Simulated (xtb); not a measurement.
**GFN2-xTB run of C2H2O2S (SMILES OC1=C(O)S1)**

Aim: the adiabatic singlet–triplet gap of C2H2O2S at GFN2-xTB, from 2 runs. 

The calculation is run with xtb 6.7.1.

3 further runs of the same task are left out: 3 set aside as unsound or not needed.

### Step 1. Starting point

C2H2O2S has 7 atoms, charge 0, and is taken as a singlet. SMILES: `OC1=C(O)S1`. Geometry: a rough force-field guess. This is one conformer, not always the lowest. The run starts from this shape.

Bond lengths: O1–C2 1.358 Å, C2–C3 1.308 Å, C3–O4 1.390 Å, C2–S5 1.741 Å, C3–S5 1.687 Å, O1–H6 0.901 Å, O4–H7 0.960 Å. Angles: O1–C2–C3 120.5°, O1–C2–S5 125.0°, C3–C2–S5 65.4°, C2–C3–O4 127.2°, C2–C3–S5 69.8°, O4–C3–S5 126.4°, C2–S5–C3 44.8°, C2–O1–H6 109.9°, C3–O4–H7 105.1°.

### Step 2. A structure relaxation at GFN2-xTB

The input, start.xyz:

```xyz
7

O     -1.41530000     0.30420000     0.81850000
C     -0.45870000     0.99340000     0.14430000
C      0.69190000     0.43520000    -0.13010000
O      1.12420000    -0.82970000     0.25040000
S     -0.12080000     0.82780000    -1.55560000
H     -1.12590000    -0.53040000     0.99500000
H      1.36570000    -1.26860000    -0.56820000
```

Started as:

```bash
$ xtb start.xyz --opt --json -c 0 > xtb.out
```

What it wrote:

```text
* xtb version 6.7.1
[...]
          :  # basis functions                  28          :
[...]
          :  # electrons                        28          :
[...]
          :  Hamiltonian                  GFN2-xTB          :
[...]
          :  net charge                          0          :
          :  unpaired electrons                  0          :
[...]
   *** convergence criteria satisfied after 14 iterations ***
[...]
   *** GEOMETRY OPTIMIZATION CONVERGED AFTER 43 ITERATIONS ***
[...]
   *** convergence criteria satisfied after 3 iterations ***
[...]
         ::                     SUMMARY                     ::
         :::::::::::::::::::::::::::::::::::::::::::::::::::::
         :: total energy             -16.582469413592 Eh    ::
         :: gradient norm              0.000836953707 Eh/a0 ::
         :: HOMO-LUMO gap              2.850777348471 eV    ::
         ::.................................................::
         :: SCC energy               -16.721432751258 Eh    ::
         :: -> isotropic ES            0.037675159328 Eh    ::
         :: -> anisotropic ES          0.002213408397 Eh    ::
         :: -> anisotropic XC          0.003056541394 Eh    ::
         :: -> dispersion             -0.003857323938 Eh    ::
         :: repulsion energy           0.138963337666 Eh    ::
         :: add. restraining           0.000000000000 Eh    ::
         :: total charge               0.000000000000 e     ::
         :::::::::::::::::::::::::::::::::::::::::::::::::::::
[...]
        14        2.0000           -0.3431110              -9.3365 (HOMO)
        15                         -0.2383469              -6.4857 (LUMO)
[...]
     #   Z          covCN         q      C6AA      α(0)
     1   8 O        1.659    -0.326    19.476     5.958
     2   6 C        2.798     0.147    24.787     8.156
     3   6 C        2.802     0.157    24.591     8.124
     4   8 O        1.659    -0.329    19.525     5.965
     5  16 S        1.928    -0.324   155.178    20.966
     6   1 H        0.805     0.337     0.621     1.237
     7   1 H        0.805     0.339     0.614     1.231
[...]
molecular dipole:
                 x           y           z       tot (Debye)
 q only:        0.043      -0.274       0.324
   full:        0.034      -0.297       0.329       1.130
molecular quadrupole (traceless):
[...]
          | TOTAL ENERGY              -16.582469413592 Eh   |
          | GRADIENT NORM               0.000836953707 Eh/α |
          | HOMO-LUMO GAP               2.850777348471 eV   |
           -------------------------------------------------
[...]
```

Standard error:

```text
normal termination of xtb
```

Wall time 0.14 s (1 thread of Intel Xeon 6975P-C (Granite Rapids), shared host).

Steps, from the record of the run:

```csv
step,energy from the first frame kept (eV)
0,0.0000
2,-1.1465
4,-1.5792
6,-1.8577
8,-1.9247
10,-1.9756
12,-2.0162
14,-2.0437
16,-2.0592
18,-2.0684
20,-2.0764
22,-2.0896
24,-2.1049
26,-2.1128
28,-2.1182
30,-2.1198
32,-2.1220
34,-2.1231
36,-2.1237
38,-2.1242
40,-2.1246
42,-2.1248
```

After the run. Bond lengths: O1–C2 1.314 Å, C2–C3 1.286 Å, C3–O4 1.316 Å, C2–S5 1.875 Å, C3–S5 1.847 Å, O1–H6 0.967 Å, O4–H7 0.967 Å. Angles: O1–C2–C3 153.0°, O1–C2–S5 136.1°, C3–C2–S5 68.6°, C2–C3–O4 151.1°, C2–C3–S5 71.0°, O4–C3–S5 136.8°, C2–S5–C3 40.4°, C2–O1–H6 111.3°, C3–O4–H7 110.9°.

### Step 3. The triplet: a structure relaxation at GFN2-xTB

The input, .CHRG:

```
0
```

The input, .UHF:

```
2
```

The input, xtb.inp:

```
$opt
   hessian=lindh-d2
$end
```

The input, geo.gen:

```
7 C
 O C S H
   1  1     -1.37148700      0.47768800      1.25972400
   2  2     -0.54315300      0.17287600      0.28608200
   3  2      0.59132800     -0.22346600     -0.17130800
   4  1      1.67309300     -0.96719900     -0.08202600
   5  3     -0.30948100      0.68823000     -1.50171700
   6  4     -2.28368800      0.52633500      0.94230700
   7  4      2.30448800     -0.74256500     -0.77876200
```

Started as:

```bash
$ xtb geo.gen --cma --opt loose --cycles 100 --acc 0.3 --input xtb.inp --gfn 2 | tee geo.out
```

What it wrote:

```text
* xtb version 6.7.1
[...]
          :  # basis functions                  28          :
[...]
          :  # electrons                        28          :
[...]
          :  Hamiltonian                  GFN2-xTB          :
[...]
          :  net charge                          0          :
          :  unpaired electrons                  2          :
[...]
   *** convergence criteria satisfied after 13 iterations ***
[...]
   *** GEOMETRY OPTIMIZATION CONVERGED AFTER 16 ITERATIONS ***
[...]
   *** convergence criteria satisfied after 3 iterations ***
[...]
         ::                     SUMMARY                     ::
         :::::::::::::::::::::::::::::::::::::::::::::::::::::
         :: total energy             -16.512452293717 Eh    ::
         :: gradient norm              0.003274983032 Eh/a0 ::
         :: HOMO-LUMO gap              3.156314767276 eV    ::
         ::.................................................::
         :: SCC energy               -16.613605472218 Eh    ::
         :: -> isotropic ES            0.033835424759 Eh    ::
         :: -> anisotropic ES         -0.000249788595 Eh    ::
         :: -> anisotropic XC         -0.001165161880 Eh    ::
         :: -> dispersion             -0.003968143226 Eh    ::
         :: repulsion energy           0.101153178501 Eh    ::
         :: add. restraining           0.000000000000 Eh    ::
         :: total charge              -0.000000000000 e     ::
         :::::::::::::::::::::::::::::::::::::::::::::::::::::
[...]
        15        1.0000           -0.3149712              -8.5708 (HOMO)
        16                         -0.1989787              -5.4145 (LUMO)
[...]
     #   Z          covCN         q      C6AA      α(0)
     1   8 O        1.659    -0.342    19.756     6.000
     2   6 C        2.804     0.093    25.913     8.340
     3   6 C        2.804     0.093    25.916     8.340
     4   8 O        1.659    -0.341    19.747     5.999
     5  16 S        1.942    -0.145   147.156    20.417
     6   1 H        0.805     0.321     0.662     1.278
     7   1 H        0.805     0.321     0.661     1.277
[...]
molecular dipole:
                 x           y           z       tot (Debye)
 q only:       -0.013       0.142       0.127
   full:        0.009      -0.051      -0.017       0.138
molecular quadrupole (traceless):
[...]
          | TOTAL ENERGY              -16.512452293717 Eh   |
          | GRADIENT NORM               0.003274983032 Eh/α |
          | HOMO-LUMO GAP               3.156314767276 eV   |
           -------------------------------------------------
[...]
```

Standard error:

```text
normal termination of xtb
```

Run time: 0.075 s. Hardware: 1 thread of Intel Xeon 6975P-C (Granite Rapids), shared host.

Steps, from the record of the run:

```csv
step,energy from the first frame kept (eV)
0,0.0000
1,-0.5242
2,-0.7711
3,-0.9138
4,-0.9410
5,-1.0981
6,-1.1610
7,-1.2074
8,-1.2495
9,-1.2745
10,-1.2945
11,-1.3006
12,-1.3058
13,-1.3072
14,-1.3082
15,-1.3091
```

After the run. Bond lengths: O1–C2 1.342 Å, C2–C3 1.413 Å, C3–O4 1.342 Å, C2–S5 1.805 Å, C3–S5 1.806 Å, O1–H6 0.968 Å, O4–H7 0.968 Å. Angles: O1–C2–C3 130.9°, O1–C2–S5 130.0°, C3–C2–S5 67.0°, C2–C3–O4 130.9°, C2–C3–S5 66.9°, O4–C3–S5 130.4°, C2–S5–C3 46.1°, C2–O1–H6 110.6°, C3–O4–H7 110.7°.

### Step 4. What came out

At GFN2-xTB:

```
                                                              quantity          value
                              run 1, GFN2-xTB: total energy at the end   -16.58247 Eh
                                        run 1, GFN2-xTB: dipole moment         1.13 D
                                          run 1, GFN2-xTB: HOMO energy       -9.34 eV
                                          run 1, GFN2-xTB: LUMO energy       -6.49 eV
                                        run 1, GFN2-xTB: HOMO–LUMO gap        2.85 eV
                                    run 1, GFN2-xTB: dispersion energy  -10.13 kJ/mol
                       run 1, GFN2-xTB: mean polarisability (D4 model)     51.6 bohr³
                                      triplet: total energy at the end   -16.51245 Eh
                                                triplet: dipole moment         0.14 D
                                  triplet: HOMO energy (partly filled)       -8.57 eV
                                                  triplet: LUMO energy       -5.41 eV
                                            triplet: dispersion energy  -10.42 kJ/mol
                               triplet: mean polarisability (D4 model)     51.7 bohr³
adiabatic energy of the triplet above the singlet (no zero-point term)       1.905 eV
```

What this shows: The method runs without spin polarisation, so open shells lack the exchange term that lowers high spin: such gaps come out too high and can have the wrong sign. The adiabatic energy of the triplet above the singlet (no zero-point term) is 1.91 eV (184 kJ/mol). The optimisation (run 1, GFN2-xTB) took 43 steps and changed the energy by -2.125 eV. The optimisation (triplet) took 16 steps and changed the energy by -1.309 eV.
